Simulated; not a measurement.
Zr3Si2: from a trial structure to a relaxed crystal

Computed with an electronic-structure code, DFT PBE, scalar-relativistic, plane waves, PAW. Cutoff 420 eV, Γ-centred k mesh, Gaussian smearing, no spin polarisation in the final step.

Zr3Si2 was placed on the A-type sesquioxide structure type (P-3m1, No. 164), with Si in place of La, Zr in place of O, at a guessed volume.

```
CELL_PARAMETERS angstrom
4.09797 0.00000 0.00000
-2.04898 3.54895 0.00000
0.00000 0.00000 6.37577
ATOMIC_POSITIONS crystal
Zr 0.00000 0.00000 0.00000
Zr 0.33333 0.66667 0.64500
Zr 0.66667 0.33333 0.35500
Si 0.33333 0.66667 0.24500
Si 0.66667 0.33333 0.75500
```

Cell and atoms relax at zero pressure; the relaxation can't lower the symmetry of the start. After a coarse first stage the cell is made exact in the group found at 0.06 Å.

Formation energies are uncorrected and refer to the elements' standard structures at the same level.

(1) Describe the relaxed structure.

(2) What are its volume, energy, density and gap?

Results:

(1) It keeps P-3m1 (No. 164). Conventional cell: a = 4.027 Å, c = 7.415 Å. Zr on Wyckoff site a (1 atom of the primitive cell) is coordinated by 6 Si at 2.75 Å; Zr on Wyckoff site d (2 atoms of the primitive cell) is coordinated by 3 Si at 2.62 Å; Si is coordinated by 6 Zr at 2.62–2.75 Å.

```
Zr Si
1.0
     4.02742    0.00000    0.00000
    -2.01371    3.48784    0.00000
     0.00000    0.00000    7.41507
Zr Si
3 2
Direct
  0.00000 0.00000 0.00000
  0.33333 0.66667 0.63946
  0.66667 0.33333 0.36054
  0.33333 0.66667 0.19736
  0.66667 0.33333 0.80264
```

(2) The volume per atom is 20.83 Å³, the density is 5.26 g/cm³ and the energy over the elements is -0.51 eV/atom. The gap on the 12×12×6 mesh is 0 eV (a metal).

The final run used a 12×12×6 mesh on its 5-atom cell and 0.10 eV smearing. The k mesh leaves about 4 meV/atom of noise in metals. A structure relaxed within its symmetry needn't be a true minimum. The steps took about 70 core-seconds in all.

Cost: 3 runs of about 1.1 core-minutes in all, on Intel Xeon 6975P-C (Granite Rapids) (shared hosts).